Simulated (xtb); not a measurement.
O₂, charge -1, doublet, at a GFN2-xTB geometry of the parent state (a state made from the parent by changing its charge; the spin is typed, not shown lowest).

The xtb input:
```
$ xtb mol.xyz --gfn 0 --chrg -1 --uhf 1 --json

# file mol.xyz
2

O     -0.00000000    -0.00000000    -0.60495136
O      0.00000000     0.00000000     0.60495136
```

Give the total energy at the level GFN0-xTB run with xtb 6.7.1.

-7.8407 Eh
